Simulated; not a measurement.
C$_{2}$H$_{5}$F$_{2}$NO, SMILES `COC(N)(F)F`. Charge 0, multiplicity 1.

```json
{"atom": "C1", "x (Å)": "-1.553", "y (Å)": "-0.304", "z (Å)": "-0.460"}
{"atom": "O2", "x (Å)": "-0.456", "y (Å)": "0.509", "z (Å)": "-0.061"}
{"atom": "C3", "x (Å)": "0.716", "y (Å)": "-0.143", "z (Å)": "0.177"}
{"atom": "N4", "x (Å)": "1.756", "y (Å)": "0.717", "z (Å)": "0.565"}
{"atom": "F5", "x (Å)": "0.533", "y (Å)": "-1.077", "z (Å)": "1.145"}
{"atom": "F6", "x (Å)": "1.098", "y (Å)": "-0.821", "z (Å)": "-0.936"}
{"atom": "H7", "x (Å)": "-2.391", "y (Å)": "0.375", "z (Å)": "-0.603"}
{"atom": "H8", "x (Å)": "-1.801", "y (Å)": "-1.032", "z (Å)": "0.315"}
{"atom": "H9", "x (Å)": "-1.336", "y (Å)": "-0.821", "z (Å)": "-1.397"}
{"atom": "H10", "x (Å)": "1.930", "y (Å)": "1.397", "z (Å)": "-0.163"}
{"atom": "H11", "x (Å)": "1.504", "y (Å)": "1.198", "z (Å)": "1.419"}
```

Q: Give the diagnostics of a CCSD(T)/def2-TZVPP run (frozen core, the Gaussian-basis code of the program). (Best estimate.)

A: the program gave: T1 = 0.0112, largest single amplitude 0.017, largest double 0.020, (T) share of the correlation energy 3.4 %, 9 CCSD cycles. The RHF solution is stable towards an unrestricted one. T1 lies under the customary mark of 0.02 for closed shells.
